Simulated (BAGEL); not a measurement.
# triplet NO+ at 3 levels

Wanted: a comparison of 3 runs (UHF/3-21G, ROHF/6-31G*, ROHF/aug-cc-pVTZ) of triplet NO+. 

The calculation is run with BAGEL 1.2.2.

## (1) The molecule

The species is NO+ (2 atoms), meant as a triplet with charge +1. As SMILES of the parent species, `N#[O+]`. The bond length is the one measured for the parent species. That shape belongs to the parent species and isn't relaxed for this state.

Bond lengths: N1–O2 1.063 Å.

## (2) The energy at UHF/3-21G (density fitting with qzvpp-jkfit) (run 1)

The input, calc.json:

```json
{ "bagel" : [

{
  "title" : "molecule",
  "basis" : "3-21g",
  "df_basis" : "qzvpp-jkfit",
  "angstrom" : "true",
  "geometry" : [
    { "atom" : "N", "xyz" : [       0.000000,       0.000000,       0.000000 ] },
    { "atom" : "O", "xyz" : [       0.000000,       0.000000,       1.063220 ] }
  ]
},

{
  "title" : "uhf",
  "charge" : 1,
  "nopen" : 2
},

{
  "title" : "print",
  "file" : "orbitals.molden",
  "orbitals" : "true"
}

]}
```

Run with:

```console
$ BAGEL_NUM_THREADS=1 BAGEL calc.json > calc.out
```

What it wrote:

```text
* using 1 threads per process

  ===============================================================
  ===============================================================

  *** Geometry ***

  { "atom" : "N", "xyz" : [      0.000000,      0.000000,      0.000000 ] },
  { "atom" : "O", "xyz" : [      0.000000,      0.000000,      2.009195 ] },

  Number of auxiliary basis functions:      154

  Since a DF basis is specified, we compute 2- and 3-index integrals:
    o Being stored without compression. Storage requirement is 0.000 GB

  Number of basis functions:       18
  Number of electrons      :       15

    * METHOD: MOLECULE                             0.02

  *** Open-shell HF ***

  === Nuclear Repulsion ===
    27.8718645224

      * DIIS with orbital gradients will be used.

  === UHF iteration (3-21g) ===
      0       -127.81415295          0.07484633           0.00
      1       -127.87314417          0.04320932           0.00
      2       -127.88110866          0.04445317           0.00
      3       -127.89211415          0.00958663           0.00
      4       -127.89672158          0.00764896           0.00
      5       -127.90545231          0.00463821           0.00
[... 13 lines of this table left out ...]
     19       -127.91195967          0.00000002           0.00
     20       -127.91195967          0.00000001           0.00
    * SCF iteration converged.

    * S^2 (UHF) is 2.2538

    * Permanent dipole moment:
           (   -0.000000,     0.000000,     0.955261) a.u.

    * METHOD: UHF                                  0.05

    * METHOD: PRINT                                0.00

  ===============================================================
```

Run time: 0.22 s. Hardware: 1 thread of Arm Neoverse V2, shared host.

## (3) The energy at ROHF/6-31G(d) (density fitting with qzvpp-jkfit, spherical functions) (run 2)

The input, job.json:

```json
{ "bagel": [

{
  "title": "molecule",
  "basis": "6-31gs.json",
  "df_basis": "qzvpp-jkfit",
  "angstrom": true,
  "geometry": [
    { "atom": "N", "xyz": [       0.000000,       0.000000,       0.000000 ] },
    { "atom": "O", "xyz": [       0.000000,       0.000000,       1.063220 ] }
  ]
},

{ "title": "rohf", "charge": 1, "nopen": 2 },

{ "title": "print", "file": "orbitals.molden", "orbitals": true }

]}
```

The basis set 6-31G* is read from a file made from the Basis Set Exchange's data (not shown).

Run with:

```console
$ BAGEL_NUM_THREADS=1 BAGEL job.json > job.out
```

What it wrote:

```text
* using 1 threads per process

  ===============================================================
  ===============================================================

  *** Geometry ***

  { "atom" : "N", "xyz" : [      0.000000,      0.000000,      0.000000 ] },
  { "atom" : "O", "xyz" : [      0.000000,      0.000000,      2.009195 ] },

  Number of auxiliary basis functions:      154

  Since a DF basis is specified, we compute 2- and 3-index integrals:
    o Being stored without compression. Storage requirement is 0.001 GB

  Number of basis functions:       28
  Number of electrons      :       15

    * METHOD: MOLECULE                             0.02

  *** Open-shell HF ***

  === Nuclear Repulsion ===
    27.8718645224

      * DIIS with orbital gradients will be used.

  === ROHF iteration (6-31gs.json) ===
      0       -128.56898813          0.05306947           0.00
      1       -128.60614659          0.03547345           0.00
      2       -128.61359211          0.03872811           0.00
      3       -128.63357047          0.00809653           0.00
      4       -128.63837959          0.00649920           0.00
      5       -128.64247207          0.00459238           0.00
[... 11 lines of this table left out ...]
     17       -128.64387135          0.00000001           0.00
     18       -128.64387135          0.00000000           0.00
    * SCF iteration converged.

    * S^2 (ROHF) is 2.0000

    * Permanent dipole moment:
           (   -0.000000,     0.000000,     0.904882) a.u.

    * METHOD: ROHF                                 0.06

    * METHOD: PRINT                                0.00

  ===============================================================
```

Wall time 0.22 s (1 thread of Arm Neoverse V2, shared host).

## (4) A single-point energy at ROHF/aug-cc-pVTZ (density fitting with qzvpp-jkfit) (run 3)

The input, input.json:

```json
{ "bagel" : [

{
  "title" : "molecule",
  "basis" : "aug-cc-pvtz.json",
  "df_basis" : "qzvpp-jkfit",
  "angstrom" : "true",
  "geometry" : [
    { "atom" : "N", "xyz" : [    0.000000,    0.000000,    0.000000 ] },
    { "atom" : "O", "xyz" : [    0.000000,    0.000000,    1.063220 ] }
  ]
},
{
  "title" : "rohf",
  "charge" : 1,
  "nopen" : 2
},
{
  "title" : "print",
  "file" : "orbitals.molden",
  "orbitals" : "true"
}

]}
```

The basis set aug-cc-pVTZ is read from a file made from the Basis Set Exchange's data (not shown).

Run with:

```console
$ BAGEL_NUM_THREADS=1 BAGEL input.json > input.out
```

What it wrote:

```text
* using 1 threads per process

  ===============================================================
  ===============================================================

  *** Geometry ***

  { "atom" : "N", "xyz" : [      0.000000,      0.000000,      0.000000 ] },
  { "atom" : "O", "xyz" : [      0.000000,      0.000000,      2.009195 ] },

  Number of auxiliary basis functions:      154

  Since a DF basis is specified, we compute 2- and 3-index integrals:
    o Being stored without compression. Storage requirement is 0.010 GB

  Number of basis functions:       92
  Number of electrons      :       15

    * METHOD: MOLECULE                             0.03

  *** Open-shell HF ***

  === Nuclear Repulsion ===
    27.8718645224

      * DIIS with orbital gradients will be used.

  === ROHF iteration (aug-cc-pvtz.json) ===
      0       -128.63465943          0.02305510           0.01
      1       -128.67198160          0.01286887           0.01
      2       -128.68047001          0.01396469           0.01
      3       -128.69228064          0.00430052           0.01
      4       -128.69851452          0.00332481           0.01
      5       -128.70251293          0.00164117           0.01
[... 11 lines of this table left out ...]
     17       -128.70359163          0.00000002           0.01
     18       -128.70359163          0.00000001           0.01
    * SCF iteration converged.

    * S^2 (ROHF) is 2.0000

    * Permanent dipole moment:
           (   -0.000000,    -0.000000,     0.872410) a.u.

    * METHOD: ROHF                                 0.32

    * METHOD: PRINT                                0.01

  ===============================================================
```

Wall time 0.52 s (1 thread of Arm Neoverse V2, shared host).

## (5) All runs side by side

| run | level | energy (Eh) | ⟨S²⟩ | wall time |
| --- | --- | --- | --- | --- |
| 1 | UHF/3-21G (density fitting with qzvpp-jkfit) | -127.911960 | 2.254 | 0.22 s |
| 2 | ROHF/6-31G* (density fitting with qzvpp-jkfit, spherical functions) | -128.643871 | 2.000 | 0.22 s |
| 3 | ROHF/aug-cc-pVTZ (density fitting with qzvpp-jkfit) | -128.703592 | 2.000 | 0.52 s |

## (6) Summary of results

```
           quantity          value
run 3: total energy  -128.70359 Eh
        run 3: ⟨S²⟩          2.000
```

What this shows: Spin contamination of the reference: run 1 ⟨S²⟩ = 2.25. All runs together took 0.96 s, the longest 0.52 s.
